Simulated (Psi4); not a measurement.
# DLPNO-MP2/cc-pVTZ-DK (sfX2C, density fitting, density fitting for correlation, pno convergence loose) run of H2O2 (hydrogen peroxide)

We compute a single-point energy of H2O2 (hydrogen peroxide). The job is set up through an ASE script.

The results are computed with Psi4 1.11.

4 further runs of the same task are left out: 2 that didn't finish, 2 set aside as unsound or not needed.

### 1 The structure to begin with

H2O2: 4 atoms, total charge 0, spin state singlet. As SMILES, `OO`. The coordinates come from a PBE0-D4/def2-TZVP relaxation.

Bond lengths: O1–O2 1.426 Å, O1–H3 0.965 Å, O2–H4 0.965 Å. Angles: O1–O2–H4 101.1°, O2–O1–H3 101.1°.

### 2 The energy at DLPNO-MP2/cc-pVTZ-DK (sfX2C, density fitting, density fitting for correlation, pno convergence loose)

h2o2.xyz reads:

```xyz
4
H2O2
O     -0.486800    -0.581100     0.030600
O      0.048300     0.728400     0.206900
H      0.186400    -1.117000     0.467400
H      0.252100     0.969800    -0.704900
```

run_ase.py reads:

```python
import numpy as np
from ase.calculators.psi4 import Psi4
from ase.io import read

a = read('h2o2.xyz')
calc = Psi4(atoms=a, method='dlpno-mp2', basis='cc-pVTZ-DK', memory='1600MB', num_threads=1, charge=0, multiplicity=1, label='psi4-calc')
calc.psi4.set_options({'scf_type': 'df', 'freeze_core': True, 'pno_convergence': 'loose', 'orbital_optimizer_package': 'ooo', 'r_convergence': 1e-09, 'relativistic': 'x2c'})
a.calc = calc

print(f'energy: {a.get_potential_energy():.6f} eV')
```

On the command line:

```bash
$ python run_ase.py
```

psi4-calc.dat:

```text
Relativistic analytic gradients are not implemented yet, re-routing to finite differences.

   => Loading Basis Set <=

    Name: CC-PVTZ-DK
    Role: ORBITAL
    Keyword: BASIS

         ---------------------------------------------------------
                                   SCF
                              RHF Reference
                        1 Threads,   1525 MiB Core
         ---------------------------------------------------------

  ==> Geometry <==

    Molecular point group: c1
    Full point group: C1

    Geometry (in Angstrom), charge = 0, multiplicity = 1:

       Center              X                  Y                   Z               Mass
    ------------   -----------------  -----------------  -----------------  -----------------
         O           -0.293541768720    -0.646021863298    -0.074072360157    15.994914619570
         O            0.241558231280     0.663478136702     0.102227639843    15.994914619570
         H            0.379658231280    -1.181921863298     0.362727639843     1.007825032230
         H            0.445358231280     0.904878136702    -0.809572360157     1.007825032230

  Running in c1 symmetry.

  Rotational constants: A =     10.20079  B =      0.91052  C =      0.88068 [cm^-1]
  Rotational constants: A = 305812.07922  B =  27296.64642  C =  26402.17796 [MHz]
  Nuclear repulsion =   37.283118773714371

  Charge       = 0
  Multiplicity = 1
  Electrons    = 18
  Nalpha       = 9
  Nbeta        = 9

  ==> Algorithm <==

  SCF Algorithm Type is DF.
  DIIS enabled.
  MOM disabled.
  Fractional occupation disabled.
  Guess Type is SAD.
  Energy threshold   = 1.00e-08
  Density threshold  = 1.00e-08
  Integral threshold = 1.00e-12

  ==> Primary Basis <==

  Basis Set: CC-PVTZ-DK
    Blend: CC-PVTZ-DK
    Number of shells: 32
    Number of basis functions: 88
    Number of Cartesian functions: 100
    Spherical Harmonics?: true
    Max angular momentum: 3

   => Loading Basis Set <=

    Name: (CC-PVTZ-DK AUX)
    Role: JKFIT
    Keyword: DF_BASIS_SCF

   => Loading Basis Set <=

    Name: (CC-PVTZ-DK AUX)
    Role: DECON
    Keyword: BASIS_RELATIVISTIC

  ==> Integral Setup <==

  DFHelper Memory: AOs need 0.013 GiB; user supplied 1.118 GiB.
  SCF_SUBTYPE=INCORE selected. In-core MEM_DF algorithm will be used.
  Using in-core AOs.

  ==> MemDFJK: Density-Fitted J/K Matrices <==

    J tasked:                   Yes
    K tasked:                   Yes
    wK tasked:                   No
    Memory [MiB]:              1144
    Algorithm:                 Core
    Schwarz Cutoff:           1E-12
    Mask sparsity (%):       0.0000
    Fitting Condition:        1E-10

   => Auxiliary Basis Set <=

  Basis Set: (CC-PVTZ-DK AUX)
    Blend: DEF2-UNIVERSAL-JKFIT
    Number of shells: 62
    Number of basis functions: 190
    Number of Cartesian functions: 226
    Spherical Harmonics?: true
    Max angular momentum: 4

 OEINTS: Using relativistic (X2C) overlap, kinetic, and potential integrals.
         ------------------------------------------------------------
         Spin-Free X2C Integrals at the One-Electron Level (SFX2C-1e)
         ------------------------------------------------------------

  ==> X2C Options <==

    Computational Basis: CC-PVTZ-DK
    X2C Basis: (CC-PVTZ-DK AUX)
    The X2C Hamiltonian will be computed in the X2C Basis

    Comparing only 88 out of 116 elements of H_Dirac

    The 1-norm of |H_X2C - H_Dirac| is: 7.737821235274

    WARNING: The X2C and Dirac Hamiltonians have substatially different eigenvalues!
             This is probably caused by the recontraction of the basis set.

  Minimum eigenvalue in the overlap matrix is 2.9389278576E-03.
  Reciprocal condition number of the overlap matrix is 5.8362213580E-04.
    Using symmetric orthogonalization.

  ==> Pre-Iterations <==

  SCF Guess: Superposition of Atomic Densities via on-the-fly atomic UHF (no occupation information).

   -------------------------
    Irrep   Nso     Nmo
   -------------------------
     A         88      88
   -------------------------
    Total      88      88
   -------------------------

  ==> Iterations <==

                           Total Energy        Delta E     RMS |[F,P]|

   @DF-RHF iter SAD:  -150.13846605665557   -1.50138e+02   0.00000e+00
   @DF-RHF iter   1:  -150.89311797229863   -1.50893e+02   3.81764e-03 ADIIS+DIIS
   @DF-RHF iter   2:  -150.93563602824383   -4.25181e-02   1.44534e-03 ADIIS+DIIS
   @DF-RHF iter   3:  -150.94048595756834   -4.84993e-03   3.34614e-04 ADIIS+DIIS
   @DF-RHF iter   4:  -150.94095463114334   -4.68674e-04   9.28274e-05 ADIIS+DIIS
   @DF-RHF iter   5:  -150.94100518484910   -5.05537e-05   1.94354e-05 DIIS
   @DF-RHF iter   6:  -150.94100857201755   -3.38717e-06   6.22794e-06 DIIS
   @DF-RHF iter   7:  -150.94100909503160   -5.23014e-07   2.48628e-06 DIIS
   @DF-RHF iter   8:  -150.94100920023726   -1.05206e-07   1.05483e-06 DIIS
   @DF-RHF iter   9:  -150.94100921931442   -1.90772e-08   4.04625e-07 DIIS
   @DF-RHF iter  10:  -150.94100922195631   -2.64188e-09   1.28311e-07 DIIS
   @DF-RHF iter  11:  -150.94100922211774   -1.61435e-10   4.06107e-08 DIIS
   @DF-RHF iter  12:  -150.94100922213156   -1.38130e-11   9.76096e-09 Converged
  Energy and wave function converged.

  ==> Post-Iterations <==

    Orbital Energies [Eh]
    ---------------------

    Doubly Occupied:

       1A    -20.639131     2A    -20.638829     3A     -1.484012
       4A     -1.208165     5A     -0.715817     6A     -0.709925
       7A     -0.612137     8A     -0.512128     9A     -0.478693

    Virtual:

      10A      0.148261    11A      0.158948    12A      0.296508
      13A      0.560042    14A      0.580714    15A      0.666262
      16A      0.675404    17A      0.757374    18A      0.787880
      19A      0.831555    20A      0.850277    21A      0.866641
      22A      0.877442    23A      1.002371    24A      1.009084
      25A      1.285348    26A      1.317523    27A      1.527590
      28A      1.622391    29A      1.681441    30A      1.775420
      31A      1.989299    32A      2.081865    33A      2.091851
      34A      2.144712    35A      2.197250    36A      2.373035
      37A      2.435613    38A      2.534055    39A      2.851082
      40A      2.957134    41A      3.461188    42A      3.502522
      43A      3.579887    44A      3.589802    45A      3.727762
      46A      3.810181    47A      3.862930    48A      3.909742
      49A      4.009723    50A      4.029258    51A      4.046256
      52A      4.121816    53A      4.206908    54A      4.249076
      55A      4.374457    56A      4.475024    57A      4.525189
      58A      4.737289    59A      4.842891    60A      4.896018
      61A      5.184465    62A      5.261658    63A      5.389818
      64A      5.453871    65A      5.581993    66A      5.720159
      67A      5.999139    68A      6.347999    69A      6.353344
      70A      6.623799    71A      6.787470    72A      6.846537
      73A      6.860661    74A      6.880756    75A      6.906513
      76A      7.069686    77A      7.076975    78A      7.099803
      79A      7.168313    80A      7.218163    81A      7.278718
      82A      7.395572    83A      7.577608    84A      7.613245
      85A      8.041864    86A      8.151518    87A     11.119658
      88A     11.734834

    Final Occupation by Irrep:
              A
    DOCC [     9 ]
    NA   [     9 ]
    NB   [     9 ]

  @DF-RHF Final Energy:  -150.94100922213215

   => Energetics <=

    Nuclear Repulsion Energy =             37.2831187737143708
    One-Electron Energy =                -282.4505806848673046
    Two-Electron Energy =                  94.2264526890207748
    Total Energy =                       -150.9410092221321520

Computation Completed

Properties will be evaluated at   0.000000,   0.000000,   0.000000 [a0]

Properties computed using the SCF density matrix

 Multipole Moments:

 ------------------------------------------------------------------------------------
     Multipole            Electronic (a.u.)      Nuclear  (a.u.)        Total (a.u.)
 ------------------------------------------------------------------------------------

 L = 1.  Multiply by 2.5417464519 to convert [e a0] to [Debye]
 Dipole X            :         -0.1459907            0.7731780            0.6271873
 Dipole Y            :          0.0490440           -0.2596362           -0.2105922
 Dipole Z            :          0.0790847           -0.4187680           -0.3396833
 Magnitude           :                                                    0.7437054

 ------------------------------------------------------------------------------------

	total time  =          1 seconds =       0.02 minutes

  //>>>>>>>>>>>>>>>>>>>>>>>>>>>>>>>>>>>//
  //             DLPNO-MP2             //
  //<<<<<<<<<<<<<<<<<<<<<<<<<<<<<<<<<<<//

   => Loading Basis Set <=

    Name: (CC-PVTZ-DK AUX)
    Role: RIFIT
    Keyword: DF_BASIS_MP2

   --------------------------------------------
                     DLPNO-MP2
   --------------------------------------------

  DLPNO convergence set to LOOSE.

  Detailed DLPNO thresholds and cutoffs:
    T_CUT_DO     = 2.000e-02
    T_CUT_PNO    = 1.000e-07
    T_CUT_DO_IJ  = 1.000e-05
    T_CUT_PRE    = 1.000e-06
    T_CUT_DO_PRE = 3.000e-02
    T_CUT_MKN    = 1.000e-03
    T_CUT_CLMO   = 1.000e-04
    T_CUT_CPAO   = 1.000e-04
    S_CUT        = 1.000e-08
    F_CUT        = 1.000e-05

  ==> Boys Localizer <==

    Convergence =   1.000E-12
    Maxiter     =        1000

    Iteration                   Metric       Residual
    @Boys    0   9.0089963072869511E-02              -
    @Boys    1   1.3984078489028038E+01   1.542235E+02
    @Boys    2   1.6672168534781896E+01   1.922250E-01
    @Boys    3   1.6876764141259116E+01   1.227169E-02
    @Boys    4   1.6897834273139914E+01   1.248470E-03
    @Boys    5   1.6901451493582034E+01   2.140641E-04
    @Boys    6   1.6902219261595526E+01   4.542616E-05
    @Boys    7   1.6902350485145647E+01   7.763688E-06
    @Boys    8   1.6902372765075533E+01   1.318156E-06
    @Boys    9   1.6902377440131104E+01   2.765917E-07
    @Boys   10   1.6902378249639796E+01   4.789319E-08
    @Boys   11   1.6902378344725832E+01   5.625601E-09
    @Boys   12   1.6902378368908227E+01   1.430710E-09
    @Boys   13   1.6902378373194310E+01   2.535787E-10
    @Boys   14   1.6902378373747702E+01   3.274048E-11
    @Boys   15   1.6902378373864117E+01   6.887511E-12
    @Boys   16   1.6902378373885480E+01   1.263873E-12
    @Boys   17   1.6902378373889064E+01   2.120819E-13

    Boys Localizer converged.

  ==> Forming Local MO Domains <==

    Auxiliary BFs per Local MO:
      Average =  362 AUX BFs (3 atoms)
      Min     =  338 AUX BFs (3 atoms)
      Max     =  394 AUX BFs (4 atoms)

    Projected AOs per Local MO:
      Average =   88 PAOs (4 atoms)
      Min     =   88 PAOs (4 atoms)
      Max     =   88 PAOs (4 atoms)

    Local MOs per Local MO:
      Average =    7 LMOs
      Min     =    7 LMOs
      Max     =    7 LMOs

    Screened 0 of 49 LMO pairs (0.00 %)
             0 pairs met overlap criteria
             7 pairs met energy criteria

    Screened LMO pair energy =  0.000000000000

  ==> Merging LMO Domains into LMO Pair Domains <==

    Auxiliary BFs per Local MO pair:
      Average =  384 AUX BFs (3 atoms)
      Min     =  338 AUX BFs (3 atoms)
      Max     =  394 AUX BFs (4 atoms)

    Local MOs per Local MO pair:
      Average =    7 LMOs
      Min     =    7 LMOs
      Max     =    7 LMOs

    Projected AOs per Local MO pair:
      Average =   88 PAOs (4 atoms)
      Min     =   88 PAOs (4 atoms)
      Max     =   88 PAOs (4 atoms)

    Coefficient sparsity in AO -> LMO transform:   0.00 %
    Coefficient sparsity in AO -> PAO transform:   0.00 %
    Coefficient sparsity in combined transforms:   0.00 %

    Storing transformed LMO/PAO integrals in sparse format.
    Required memory: 0.002 GiB (0.00 % reduction from dense format)

  ==> Transforming 3-Index Integrals to LMO/PAO basis <==

  ==> Forming Pair Natural Orbitals <==

    Natural Orbitals per Local MO pair:
      Avg:  40 NOs
      Min:  33 NOs
      Max:  56 NOs

    PNO truncation energy = -0.000272514489

  ==> Local MP2 <==

    E_CONVERGENCE = 1.00e-06
    R_CONVERGENCE = 1.00e-09

                     Corr. Energy    Delta E     Max R
  @LMP2 iter   0:  -0.487913250240 -4.879e-01  6.312e-04
  @LMP2 iter   1:  -0.494219588045 -6.306e-03  2.645e-04
  @LMP2 iter   2:  -0.494560998711 -3.414e-04  4.906e-05
  @LMP2 iter   3:  -0.494591296929 -3.030e-05  1.378e-05
  @LMP2 iter   4:  -0.494592121832 -8.249e-07  1.356e-06
  @LMP2 iter   5:  -0.494592140612 -1.878e-08  3.779e-07
  @LMP2 iter   6:  -0.494592141217 -6.050e-10  4.244e-08
  @LMP2 iter   7:  -0.494592141242 -2.482e-11  7.586e-09
  @LMP2 iter   8:  -0.494592141243 -7.263e-13  1.462e-09
  @LMP2 iter   9:  -0.494592141243 -2.703e-14  4.121e-10

  Total DLPNO-MP2 Correlation Energy:  -0.494864655731
    MP2 Correlation Energy:            -0.494592141243
    LMO Truncation Correction:          0.000000000000
    PNO Truncation Correction:         -0.000272514489

	total time  =          1 seconds =       0.02 minutes
```

On the terminal:

```text
energy: -4120.780022 eV
```

Wall time 2.8 s (1 thread of AMD EPYC 7B13 (Zen 3), shared host); peak memory 0.23 GiB.

### 3 Results

Level: DLPNO-MP2/cc-pVTZ-DK (sfX2C, density fitting, density fitting for correlation, pno convergence loose), 2 core orbitals frozen.

```
                                   quantity          value
                               total energy  -151.43587 Eh
        HOMO energy (Hartree–Fock orbitals)      -13.03 eV
        LUMO energy (Hartree–Fock orbitals)        4.03 eV
      HOMO–LUMO gap (Hartree–Fock orbitals)       17.06 eV
correlation energy (2 core orbitals frozen)     -494.9 mEh
```
